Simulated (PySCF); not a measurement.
# From one method to the next for NaLi⁻, part 2 of 3

PySCF 2.14.0; each run moves one setting of the base script, with the edits that it forces. Earlier steps stand in the parts before.

### 3 Geometry optimisation

Run 1 changes step after the SCF: none → optimize.

input.py reads:

```python
from pyscf import gto, scf
from pyscf.geomopt.geometric_solver import optimize

mol = gto.M(
    atom='Na 0 0 0; Li 0 0 2.96',
    basis='pcseg-1',
    charge=-1,
    spin=1,
    verbose=4,
)
mf = scf.UHF(mol)
mf.kernel()
mol_eq = optimize(mf, maxsteps=30)
print('optimised geometry (angstrom)')
print(mol_eq.tostring('raw'))
print('orbital energies (hartree):', [e[max(0, n-3):n+3].round(4) for e, n in zip(mf.mo_energy, mol.nelec)])
```

Run with:

```sh
$ OMP_NUM_THREADS=1 python input.py
```

Output:

```text
[... 36 set-up lines left out, the same as in an earlier log ...]
init E= -169.193474958377
[... the frontier-level lines of each cycle are left out ...]

cycle= 1 E= -169.25138478727  delta_E= -0.0579  |g|= 0.0412  |ddm|= 1.91
cycle= 2 E= -169.259609654122  delta_E= -0.00822  |g|= 0.0201  |ddm|= 0.487
cycle= 3 E= -169.262763727481  delta_E= -0.00315  |g|= 0.0144  |ddm|= 0.165
cycle= 4 E= -169.2655733427  delta_E= -0.00281  |g|= 0.00947  |ddm|= 0.215
cycle= 5 E= -169.267183207416  delta_E= -0.00161  |g|= 0.00261  |ddm|= 0.264
cycle= 6 E= -169.267194134537  delta_E= -1.09e-05  |g|= 0.00171  |ddm|= 0.066
cycle= 7 E= -169.267235234723  delta_E= -4.11e-05  |g|= 0.000625  |ddm|= 0.0532
cycle= 8 E= -169.267239375076  delta_E= -4.14e-06  |g|= 0.000136  |ddm|= 0.0168
cycle= 9 E= -169.267239566218  delta_E= -1.91e-07  |g|= 7.37e-05  |ddm|= 0.00316
cycle= 10 E= -169.26723963528  delta_E= -6.91e-08  |g|= 2.1e-05  |ddm|= 0.00199
cycle= 11 E= -169.267239640153  delta_E= -4.87e-09  |g|= 6.62e-06  |ddm|= 0.000652
cycle= 12 E= -169.267239640699  delta_E= -5.45e-10  |g|= 5.61e-07  |ddm|= 0.000164
Extra cycle  E= -169.2672396407  delta_E= -1.79e-12  |g|= 3.49e-07  |ddm|= 1.23e-05
converged SCF energy = -169.2672396407  <S^2> = 1.0908624  2S+1 = 2.3159123
Create scanner for <class 'pyscf.grad.uhf.Gradients'>
Create scanner for <class 'pyscf.scf.uhf.UHF'>
input.py

Current date and time:

#|     Arguments passed to driver run_optimizer():      |#
logIni                    <dir>
maxiter                   30
----------------------------------------------------------
Custom engine selected.
Bonds will be generated from interatomic distances less than 1.20 times sum of covalent radii
Creating artificial bond to isolated atom: 1-2
Creating artificial bond to isolated atom: 2-1
6 internal coordinates being used (instead of 6 Cartesians)
Internal coordinate system (atoms numbered from 1):
Distance 1-2
Translation-X 1-2
Translation-Y 1-2
Translation-Z 1-2
Rotation-A 1-2
Rotation-B 1-2
Rotation-C 1-2
> ===== Optimization Info: ====
> Job type: Energy minimization
> Maximum number of optimization cycles: 30
> Initial / maximum trust radius (Angstrom): 0.100 / 0.300
> Convergence Criteria:
> Will converge when all 5 criteria are reached:
>  |Delta-E| < 1.00e-06
>  RMS-Grad  < 3.00e-04
>  Max-Grad  < 4.50e-04
>  RMS-Disp  < 1.20e-03
>  Max-Disp  < 1.80e-03
> === End Optimization Info ===

Geometry optimization cycle 1
Cartesian coordinates (Angstrom)
 Atom        New coordinates             dX        dY        dZ
  Na   0.000000   0.000000   0.000000    0.000000  0.000000  0.000000
  Li   0.000000   0.000000   2.960000    0.000000  0.000000  0.000000

WARN: Mole.unit (angstrom) is changed to Bohr

New geometry
   1 Na     0.000000000000   0.000000000000   0.000000000000 AA    0.000000000000   0.000000000000   0.000000000000 Bohr
   2 Li     0.000000000000   0.000000000000   2.960000000000 AA    0.000000000000   0.000000000000   5.593589328713 Bohr

******** <class 'pyscf.scf.hf.UHF_Scanner'> ********
method = UHF_Scanner
initial guess = minao
damping factor = 0
level_shift factor = 0
DIIS = <class 'pyscf.scf.diis.CDIIS'>
diis_start_cycle = 1
diis_space = 8
diis_damp = 0
SCF conv_tol = 1e-09
SCF conv_tol_grad = None
SCF max_cycles = 50
direct_scf = True
direct_scf_tol = 1e-13
number electrons alpha = 8  beta = 7
Set gradient conv threshold to 3.16228e-05
init E= -169.2672396407
cycle= 1 E= -169.267239640701  delta_E= -1.05e-12  |g|= 2.35e-07  |ddm|= 7.46e-06
Extra cycle  E= -169.267239640702  delta_E= -2.27e-13  |g|= 1.62e-07  |ddm|= 4.74e-06
converged SCF energy = -169.267239640702  <S^2> = 1.0908631  2S+1 = 2.3159129

******** <class 'pyscf.grad.rhf.Gradients_Scanner'> for <class 'pyscf.scf.hf.UHF_Scanner'> ********
unit = Eh/Bohr
--------------- UHF_Scanner gradients ---------------
         x                y                z
0 Na     0.0000000000     0.0000000000     0.0097529925
1 Li    -0.0000000000    -0.0000000000    -0.0097529925
----------------------------------------------
cycle 1: E = -169.267239641  dE = -169.267  norm(grad) = 0.0137928
Step    0 : Gradient = 9.753e-03/9.753e-03 (rms/max) Energy = -169.2672396407
Hessian Eigenvalues: 5.00000e-02 5.00000e-02 5.00000e-02 ... 5.00000e-02 5.00000e-02 1.00000e-01

Geometry optimization cycle 2
Cartesian coordinates (Angstrom)
 Atom        New coordinates             dX        dY        dZ
  Na  -0.000000  -0.000000  -0.025805   -0.000000 -0.000000 -0.025805
  Li   0.000000   0.000000   2.985805    0.000000  0.000000  0.025805
New geometry
   1 Na    -0.000000000000  -0.000000000000  -0.025805306754 AA   -0.000000000000  -0.000000000000  -0.048764962326 Bohr
   2 Li     0.000000000000   0.000000000000   2.985805306754 AA    0.000000000000   0.000000000000   5.642354291038 Bohr

******** <class 'pyscf.scf.hf.UHF_Scanner'> ********
method = UHF_Scanner
initial guess = minao
damping factor = 0
level_shift factor = 0
DIIS = <class 'pyscf.scf.diis.CDIIS'>
diis_start_cycle = 1
diis_space = 8
diis_damp = 0
SCF conv_tol = 1e-09
SCF conv_tol_grad = None
SCF max_cycles = 50
direct_scf = True
direct_scf_tol = 1e-13
number electrons alpha = 8  beta = 7
Set gradient conv threshold to 3.16228e-05
init E= -169.267742155798
cycle= 1 E= -169.268131868656  delta_E= -0.00039  |g|= 0.000574  |ddm|= 0.06
cycle= 2 E= -169.2681324987  delta_E= -6.3e-07  |g|= 0.000178  |ddm|= 0.00592
cycle= 3 E= -169.268132629702  delta_E= -1.31e-07  |g|= 6.74e-05  |ddm|= 0.00292
cycle= 4 E= -169.268132662802  delta_E= -3.31e-08  |g|= 2.78e-05  |ddm|= 0.00118
cycle= 5 E= -169.268132670981  delta_E= -8.18e-09  |g|= 1.02e-05  |ddm|= 0.000605
cycle= 6 E= -169.268132672179  delta_E= -1.2e-09  |g|= 4.06e-06  |ddm|= 0.000276
cycle= 7 E= -169.26813267238  delta_E= -2.01e-10  |g|= 1.06e-06  |ddm|= 9.24e-05
Extra cycle  E= -169.268132672387  delta_E= -7.53e-12  |g|= 7.12e-07  |ddm|= 1.67e-05
converged SCF energy = -169.268132672387  <S^2> = 1.0955165  2S+1 = 2.319928

******** <class 'pyscf.grad.rhf.Gradients_Scanner'> for <class 'pyscf.scf.hf.UHF_Scanner'> ********
unit = Eh/Bohr
--------------- UHF_Scanner gradients ---------------
         x                y                z
0 Na     0.0000000000    -0.0000000000     0.0085767598
1 Li    -0.0000000000     0.0000000000    -0.0085767598
----------------------------------------------
cycle 2: E = -169.268132672  dE = -0.000893032  norm(grad) = 0.0121294
Step    1 : Displace = 2.581e-02/2.581e-02 (rms/max) Trust = 1.000e-01 (=) Grad = 8.577e-03/8.577e-03 (rms/max) E (change) = -169.2681326724 (-8.930e-04) Quality = 1.878
Hessian Eigenvalues: 1.20602e-02 5.00000e-02 5.00000e-02 ... 5.00000e-02 5.00000e-02 5.00000e-02

Geometry optimization cycle 3
Cartesian coordinates (Angstrom)
 Atom        New coordinates             dX        dY        dZ
  Na  -0.000000  -0.000000  -0.167227   -0.000000 -0.000000 -0.141421
  Li   0.000000   0.000000   3.127227    0.000000  0.000000  0.141421
New geometry
   1 Na    -0.000000000000  -0.000000000000  -0.167226662996 AA   -0.000000000000  -0.000000000000  -0.316012593787 Bohr
   2 Li     0.000000000000   0.000000000000   3.127226662996 AA    0.000000000000   0.000000000000   5.909601922500 Bohr

******** <class 'pyscf.scf.hf.UHF_Scanner'> ********
method = UHF_Scanner
initial guess = minao
damping factor = 0
level_shift factor = 0
DIIS = <class 'pyscf.scf.diis.CDIIS'>
diis_start_cycle = 1
diis_space = 8
diis_damp = 0
SCF conv_tol = 1e-09
SCF conv_tol_grad = None
SCF max_cycles = 50
direct_scf = True
direct_scf_tol = 1e-13
number electrons alpha = 8  beta = 7
Set gradient conv threshold to 3.16228e-05
init E= -169.270894244753
cycle= 1 E= -169.271274948272  delta_E= -0.000381  |g|= 0.00307  |ddm|= 0.281
cycle= 2 E= -169.271295127061  delta_E= -2.02e-05  |g|= 0.00102  |ddm|= 0.0285
cycle= 3 E= -169.271299878974  delta_E= -4.75e-06  |g|= 0.000405  |ddm|= 0.015
cycle= 4 E= -169.27130116185  delta_E= -1.28e-06  |g|= 0.000166  |ddm|= 0.00683
cycle= 5 E= -169.271301465506  delta_E= -3.04e-07  |g|= 6.28e-05  |ddm|= 0.00327
cycle= 6 E= -169.271301513557  delta_E= -4.81e-08  |g|= 2.37e-05  |ddm|= 0.0015
cycle= 7 E= -169.271301520714  delta_E= -7.16e-09  |g|= 5.44e-06  |ddm|= 0.000547
cycle= 8 E= -169.271301521046  delta_E= -3.32e-10  |g|= 1.91e-06  |ddm|= 0.000101
Extra cycle  E= -169.271301521072  delta_E= -2.53e-11  |g|= 1.28e-06  |ddm|= 3.23e-05
converged SCF energy = -169.271301521072  <S^2> = 1.115803  2S+1 = 2.3373515

******** <class 'pyscf.grad.rhf.Gradients_Scanner'> for <class 'pyscf.scf.hf.UHF_Scanner'> ********
unit = Eh/Bohr
--------------- UHF_Scanner gradients ---------------
         x                y                z
0 Na     0.0000000000    -0.0000000000     0.0036746033
1 Li    -0.0000000000     0.0000000000    -0.0036746033
----------------------------------------------
cycle 3: E = -169.271301521  dE = -0.00316885  norm(grad) = 0.00519667
Step    2 : Displace = 1.414e-01/1.414e-01 (rms/max) Trust = 1.414e-01 (+) Grad = 3.675e-03/3.675e-03 (rms/max) E (change) = -169.2713015211 (-3.169e-03) Quality = 1.107
Hessian Eigenvalues: 9.17156e-03 5.00000e-02 5.00000e-02 ... 5.00000e-02 5.00000e-02 5.00000e-02

Geometry optimization cycle 4
Cartesian coordinates (Angstrom)
 Atom        New coordinates             dX        dY        dZ
  Na  -0.000000  -0.000000  -0.273235   -0.000000 -0.000000 -0.106008
  Li   0.000000   0.000000   3.233235    0.000000  0.000000  0.106008
New geometry
   1 Na    -0.000000000000  -0.000000000000  -0.273234573723 AA   -0.000000000000  -0.000000000000  -0.516338512100 Bohr
   2 Li     0.000000000000   0.000000000000   3.233234573724 AA    0.000000000000   0.000000000000   6.109927840813 Bohr

******** <class 'pyscf.scf.hf.UHF_Scanner'> ********
method = UHF_Scanner
initial guess = minao
damping factor = 0
level_shift factor = 0
DIIS = <class 'pyscf.scf.diis.CDIIS'>
diis_start_cycle = 1
diis_space = 8
diis_damp = 0
SCF conv_tol = 1e-09
SCF conv_tol_grad = None
SCF max_cycles = 50
direct_scf = True
direct_scf_tol = 1e-13
number electrons alpha = 8  beta = 7
Set gradient conv threshold to 3.16228e-05
init E= -169.271536741739
cycle= 1 E= -169.272250184649  delta_E= -0.000713  |g|= 0.00219  |ddm|= 0.167
cycle= 2 E= -169.272262703371  delta_E= -1.25e-05  |g|= 0.000799  |ddm|= 0.0177
cycle= 3 E= -169.272265956798  delta_E= -3.25e-06  |g|= 0.000323  |ddm|= 0.0106
cycle= 4 E= -169.272266819981  delta_E= -8.63e-07  |g|= 0.000132  |ddm|= 0.00557
cycle= 5 E= -169.272267017288  delta_E= -1.97e-07  |g|= 5.18e-05  |ddm|= 0.00252
cycle= 6 E= -169.272267051818  delta_E= -3.45e-08  |g|= 1.85e-05  |ddm|= 0.00116
cycle= 7 E= -169.272267056419  delta_E= -4.6e-09  |g|= 4.09e-06  |ddm|= 0.000455
cycle= 8 E= -169.272267056608  delta_E= -1.89e-10  |g|= 1.59e-06  |ddm|= 6.51e-05
Extra cycle  E= -169.272267056625  delta_E= -1.78e-11  |g|= 1.1e-06  |ddm|= 1.75e-05
converged SCF energy = -169.272267056625  <S^2> = 1.1265272  2S+1 = 2.3465099

******** <class 'pyscf.grad.rhf.Gradients_Scanner'> for <class 'pyscf.scf.hf.UHF_Scanner'> ********
unit = Eh/Bohr
--------------- UHF_Scanner gradients ---------------
         x                y                z
0 Na    -0.0000000000     0.0000000000     0.0012925751
1 Li     0.0000000000    -0.0000000000    -0.0012925751
----------------------------------------------
cycle 4: E = -169.272267057  dE = -0.000965536  norm(grad) = 0.00182798
Step    3 : Displace = 1.060e-01/1.060e-01 (rms/max) Trust = 2.000e-01 (+) Grad = 1.293e-03/1.293e-03 (rms/max) E (change) = -169.2722670566 (-9.655e-04) Quality = 1.312
Hessian Eigenvalues: 5.94538e-03 5.00000e-02 5.00000e-02 ... 5.00000e-02 5.00000e-02 5.00000e-02

Geometry optimization cycle 5
Cartesian coordinates (Angstrom)
 Atom        New coordinates             dX        dY        dZ
  Na  -0.000000  -0.000000  -0.330758    0.000000 -0.000000 -0.057524
  Li   0.000000   0.000000   3.290758   -0.000000  0.000000  0.057524
New geometry
   1 Na    -0.000000000000  -0.000000000000  -0.330758318135 AA   -0.000000000000  -0.000000000000  -0.625042634698 Bohr
   2 Li     0.000000000000   0.000000000000   3.290758318136 AA    0.000000000000   0.000000000000   6.218631963411 Bohr

******** <class 'pyscf.scf.hf.UHF_Scanner'> ********
method = UHF_Scanner
initial guess = minao
damping factor = 0
level_shift factor = 0
DIIS = <class 'pyscf.scf.diis.CDIIS'>
diis_start_cycle = 1
diis_space = 8
diis_damp = 0
SCF conv_tol = 1e-09
SCF conv_tol_grad = None
SCF max_cycles = 50
direct_scf = True
direct_scf_tol = 1e-13
number electrons alpha = 8  beta = 7
Set gradient conv threshold to 3.16228e-05
init E= -169.271845401535
cycle= 1 E= -169.272434393647  delta_E= -0.000589  |g|= 0.00115  |ddm|= 0.0784
cycle= 2 E= -169.272438227811  delta_E= -3.83e-06  |g|= 0.000436  |ddm|= 0.00859
cycle= 3 E= -169.272439251826  delta_E= -1.02e-06  |g|= 0.000176  |ddm|= 0.00557
cycle= 4 E= -169.272439515052  delta_E= -2.63e-07  |g|= 7.32e-05  |ddm|= 0.00308
cycle= 5 E= -169.272439576383  delta_E= -6.13e-08  |g|= 2.91e-05  |ddm|= 0.0014
cycle= 6 E= -169.27243958765  delta_E= -1.13e-08  |g|= 1.02e-05  |ddm|= 0.00064
cycle= 7 E= -169.2724395891  delta_E= -1.45e-09  |g|= 2.31e-06  |ddm|= 0.000263
cycle= 8 E= -169.272439589161  delta_E= -6.1e-11  |g|= 9.54e-07  |ddm|= 3.58e-05
Extra cycle  E= -169.272439589167  delta_E= -6.31e-12  |g|= 6.76e-07  |ddm|= 8.19e-06
converged SCF energy = -169.272439589167  <S^2> = 1.1310952  2S+1 = 2.3504001

******** <class 'pyscf.grad.rhf.Gradients_Scanner'> for <class 'pyscf.scf.hf.UHF_Scanner'> ********
unit = Eh/Bohr
--------------- UHF_Scanner gradients ---------------
         x                y                z
0 Na    -0.0000000000    -0.0000000000     0.0003272495
1 Li     0.0000000000     0.0000000000    -0.0003272495
----------------------------------------------
cycle 5: E = -169.272439589  dE = -0.000172533  norm(grad) = 0.000462801
Step    4 : Displace = 5.752e-02/5.752e-02 (rms/max) Trust = 2.828e-01 (+) Grad = 3.272e-04/3.272e-04 (rms/max) E (change) = -169.2724395892 (-1.725e-04) Quality = 1.228
Hessian Eigenvalues: 4.44015e-03 5.00000e-02 5.00000e-02 ... 5.00000e-02 5.00000e-02 5.00000e-02

Geometry optimization cycle 6
Cartesian coordinates (Angstrom)
 Atom        New coordinates             dX        dY        dZ
  Na  -0.000000  -0.000000  -0.350259    0.000000 -0.000000 -0.019501
  Li   0.000000   0.000000   3.310259   -0.000000  0.000000  0.019501
New geometry
   1 Na    -0.000000000000  -0.000000000000  -0.350259115527 AA   -0.000000000000  -0.000000000000  -0.661893800978 Bohr
   2 Li     0.000000000000   0.000000000000   3.310259115527 AA    0.000000000000   0.000000000000   6.255483129691 Bohr

******** <class 'pyscf.scf.hf.UHF_Scanner'> ********
method = UHF_Scanner
initial guess = minao
damping factor = 0
level_shift factor = 0
DIIS = <class 'pyscf.scf.diis.CDIIS'>
diis_start_cycle = 1
diis_space = 8
diis_damp = 0
SCF conv_tol = 1e-09
SCF conv_tol_grad = None
SCF max_cycles = 50
direct_scf = True
direct_scf_tol = 1e-13
number electrons alpha = 8  beta = 7
Set gradient conv threshold to 3.16228e-05
init E= -169.272209747587
cycle= 1 E= -169.27245247439  delta_E= -0.000243  |g|= 0.000384  |ddm|= 0.0249
cycle= 2 E= -169.272452920111  delta_E= -4.46e-07  |g|= 0.000147  |ddm|= 0.00277
cycle= 3 E= -169.272453039651  delta_E= -1.2e-07  |g|= 5.95e-05  |ddm|= 0.00185
cycle= 4 E= -169.272453069933  delta_E= -3.03e-08  |g|= 2.5e-05  |ddm|= 0.00105
cycle= 5 E= -169.272453077134  delta_E= -7.2e-09  |g|= 9.98e-06  |ddm|= 0.000481
cycle= 6 E= -169.272453078476  delta_E= -1.34e-09  |g|= 3.49e-06  |ddm|= 0.000218
cycle= 7 E= -169.272453078646  delta_E= -1.7e-10  |g|= 7.94e-07  |ddm|= 9.14e-05
Extra cycle  E= -169.272453078651  delta_E= -4.32e-12  |g|= 5.29e-07  |ddm|= 6.8e-06
converged SCF energy = -169.272453078651  <S^2> = 1.1324713  2S+1 = 2.3515708

******** <class 'pyscf.grad.rhf.Gradients_Scanner'> for <class 'pyscf.scf.hf.UHF_Scanner'> ********
unit = Eh/Bohr
--------------- UHF_Scanner gradients ---------------
         x                y                z
0 Na    -0.0000000000    -0.0000000000     0.0000420726
1 Li     0.0000000000     0.0000000000    -0.0000420726
----------------------------------------------
cycle 6: E = -169.272453079  dE = -1.34895e-05  norm(grad) = 5.94996e-05
Step    5 : Displace = 1.950e-02/1.950e-02 (rms/max) Trust = 3.000e-01 (+) Grad = 4.207e-05/4.207e-05 (rms/max) E (change) = -169.2724530787 (-1.349e-05) Quality = 1.119
Hessian Eigenvalues: 3.86931e-03 5.00000e-02 5.00000e-02 ... 5.00000e-02 5.00000e-02 5.00000e-02

Geometry optimization cycle 7
Cartesian coordinates (Angstrom)
 Atom        New coordinates             dX        dY        dZ
  Na   0.000000  -0.000000  -0.353136    0.000000  0.000000 -0.002877
  Li  -0.000000   0.000000   3.313136   -0.000000 -0.000000  0.002877
New geometry
   1 Na     0.000000000000  -0.000000000000  -0.353136097920 AA    0.000000000000  -0.000000000000  -0.667330509767 Bohr
   2 Li    -0.000000000000   0.000000000000   3.313136097921 AA   -0.000000000000   0.000000000000   6.260919838480 Bohr

******** <class 'pyscf.scf.hf.UHF_Scanner'> ********
method = UHF_Scanner
initial guess = minao
damping factor = 0
level_shift factor = 0
DIIS = <class 'pyscf.scf.diis.CDIIS'>
diis_start_cycle = 1
diis_space = 8
diis_damp = 0
SCF conv_tol = 1e-09
SCF conv_tol_grad = None
SCF max_cycles = 50
direct_scf = True
direct_scf_tol = 1e-13
number electrons alpha = 8  beta = 7
Set gradient conv threshold to 3.16228e-05
init E= -169.272414883439
cycle= 1 E= -169.272453302782  delta_E= -3.84e-05  |g|= 5.65e-05  |ddm|= 0.0036
cycle= 2 E= -169.27245331253  delta_E= -9.75e-09  |g|= 2.17e-05  |ddm|= 0.000403
cycle= 3 E= -169.272453315153  delta_E= -2.62e-09  |g|= 8.82e-06  |ddm|= 0.000272
cycle= 4 E= -169.272453315822  delta_E= -6.7e-10  |g|= 3.74e-06  |ddm|= 0.000155
Extra cycle  E= -169.272453315908  delta_E= -8.55e-11  |g|= 2.72e-06  |ddm|= 2.77e-05
converged SCF energy = -169.272453315908  <S^2> = 1.1327053  2S+1 = 2.3517698

******** <class 'pyscf.grad.rhf.Gradients_Scanner'> for <class 'pyscf.scf.hf.UHF_Scanner'> ********
unit = Eh/Bohr
--------------- UHF_Scanner gradients ---------------
         x                y                z
0 Na     0.0000000000    -0.0000000000     0.0000015207
1 Li    -0.0000000000     0.0000000000    -0.0000015207
----------------------------------------------
cycle 7: E = -169.272453316  dE = -2.37257e-07  norm(grad) = 2.1506e-06
Step    6 : Displace = 2.877e-03/2.877e-03 (rms/max) Trust = 3.000e-01 (=) Grad = 1.521e-06/1.521e-06 (rms/max) E (change) = -169.2724533159 (-2.373e-07) Quality = 1.037
Hessian Eigenvalues: 3.72945e-03 5.00000e-02 5.00000e-02 ... 5.00000e-02 5.00000e-02 5.00000e-02

Geometry optimization cycle 8
Cartesian coordinates (Angstrom)
 Atom        New coordinates             dX        dY        dZ
  Na  -0.000000  -0.000000  -0.353244   -0.000000  0.000000 -0.000108
  Li   0.000000   0.000000   3.313244    0.000000 -0.000000  0.000108
New geometry
   1 Na    -0.000000000000  -0.000000000000  -0.353243985507 AA   -0.000000000000  -0.000000000000  -0.667534387758 Bohr
   2 Li     0.000000000000   0.000000000000   3.313243985507 AA    0.000000000000   0.000000000000   6.261123716471 Bohr

******** <class 'pyscf.scf.hf.UHF_Scanner'> ********
method = UHF_Scanner
initial guess = minao
damping factor = 0
level_shift factor = 0
DIIS = <class 'pyscf.scf.diis.CDIIS'>
diis_start_cycle = 1
diis_space = 8
diis_damp = 0
SCF conv_tol = 1e-09
SCF conv_tol_grad = None
SCF max_cycles = 50
direct_scf = True
direct_scf_tol = 1e-13
number electrons alpha = 8  beta = 7
Set gradient conv threshold to 3.16228e-05
init E= -169.272451859237
cycle= 1 E= -169.272453316269  delta_E= -1.46e-06  |g|= 3.28e-06  |ddm|= 0.000136
cycle= 2 E= -169.272453316324  delta_E= -5.45e-11  |g|= 2.07e-06  |ddm|= 2.08e-05
Extra cycle  E= -169.27245331635  delta_E= -2.65e-11  |g|= 1.5e-06  |ddm|= 1.39e-05
converged SCF energy = -169.27245331635  <S^2> = 1.1326935  2S+1 = 2.3517598

******** <class 'pyscf.grad.rhf.Gradients_Scanner'> for <class 'pyscf.scf.hf.UHF_Scanner'> ********
unit = Eh/Bohr
--------------- UHF_Scanner gradients ---------------
         x                y                z
0 Na     0.0000000000    -0.0000000000     0.0000000389
1 Li    -0.0000000000     0.0000000000    -0.0000000389
----------------------------------------------
cycle 8: E = -169.272453316  dE = -4.42668e-10  norm(grad) = 5.50512e-08
Step    7 : Displace = 1.079e-04/1.079e-04 (rms/max) Trust = 3.000e-01 (=) Grad = 3.893e-08/3.893e-08 (rms/max) E (change) = -169.2724533164 (-4.427e-10) Quality = 1.428
Hessian Eigenvalues: 3.72945e-03 5.00000e-02 5.00000e-02 ... 5.00000e-02 5.00000e-02 5.00000e-02
Converged! =D

    #| If this code has benefited your research, please support us by citing: |#
    #| Wang, L.-P.; Song, C.C. (2016) "Geometry optimization made simple with |#
    #| translation and rotation coordinates", J. Chem, Phys. 144, 214108.     |#
    #|                                     |#
optimised geometry (angstrom)
Na         -0.00000000       -0.00000000       -0.35324399
Li          0.00000000        0.00000000        3.31324399
orbital energies (hartree): [array([-1.3681, -0.0499, -0.0168,  0.1859,  0.1859,  0.2008]), array([-1.3682, -1.3682, -0.0607,  0.1556,  0.1936,  0.1936])]
```

Wall time 2.2 s (1 thread of Arm Neoverse V1, shared host).

This run: at the starting geometry E(SCF) = -169.267240 Eh (no change), 12 cycles, ⟨S²⟩ = 1.091, optimised bond 3.666 Å in 8 steps; the optimisation lowers the energy by 0.142 eV.

The steps of the relaxation:

| step | energy from step 1 (hartree) |
| --- | --- |
| 1 | 0.000000 |
| 2 | -0.000893 |
| 3 | -0.004062 |
| 4 | -0.005027 |
| 5 | -0.005200 |
| 6 | -0.005213 |
| 7 | -0.005214 |
| 8 | -0.005214 |

(Part 2 of 3 ends here.)
